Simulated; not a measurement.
A run for the program: R-PBE/def2-TZVPPD on HF (SMILES F). Files ending in .json are basis or fitting sets from the Basis Set Exchange.

Input:
```yaml
crystal:
  periodic: [false, false, false]
  atoms:
    - {symbol: F, position_ang: [-0.08442001, 0.71660412, -0.14915627]}
    - {symbol: H, position_ang: [-0.04780698, 0.55089004, 0.76703706]}
basis:
  gaussian:
    orbitals: def2-TZVPPD.json
hamiltonian:
  xc: {name: PBE}
scf: {lower_state_search: off}
```

**Question.** Predict the final total energy.

**Answer.** -100.3967 hartree.
